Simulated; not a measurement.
What a trial cell of ZrPb relaxes into

Computed with DFT PBE, scalar-relativistic, plane waves, PAW. Cutoff 420 eV, Γ-centred k mesh, Gaussian smearing, no spin polarisation in the final step.

ZrPb was placed on the caesium chloride structure type (Pm-3m, No. 221), with Zr in place of Cs, Pb in place of Cl, at a guessed volume.

```
CELL_PARAMETERS angstrom
3.76582 0.00000 0.00000
0.00000 3.76582 0.00000
0.00000 0.00000 3.76582
ATOMIC_POSITIONS crystal
Zr 0.00000 0.00000 0.00000
Pb 0.50000 0.50000 0.50000
```

Cell and atoms relax at zero pressure; the relaxation can't lower the symmetry of the start. After a coarse first stage the cell is made exact in the group found at 0.06 Å.

Formation energies are uncorrected and refer to the elements' standard structures at the same level.

Which crystal results?

It keeps Pm-3m (No. 221). The result has the caesium chloride structure. Conventional cell: a = 3.640 Å. Zr has 8 Pb at 3.15 Å and 6 Zr at 3.64 Å; around Pb lie 8 Zr at 3.15 Å and 6 Pb at 3.64 Å.

```
Zr Pb
1.0
     3.64050    0.00000    0.00000
     0.00000    3.64050    0.00000
     0.00000    0.00000    3.64050
Zr Pb
1 1
Direct
  0.00000 0.00000 0.00000
  0.50000 0.50000 0.50000
```

What are its volume, energy, density and gap?

The volume per atom is 24.12 Å³ and the density is 10.27 g/cm³. The energy over the elements is 0.02 eV/atom. The gap on the 16×16×16 mesh is 0 eV (a metal).

The final run used a 16×16×16 mesh on its 2-atom cell and 0.10 eV smearing. For metals, differences of a few meV/atom aren't resolved. Spin–orbit coupling is left out. Symmetry constrained the relaxation, so the result can be a saddle point.

Cost: 4 runs of about 0.74 core-minutes in all, on Arm Neoverse V1 (shared hosts).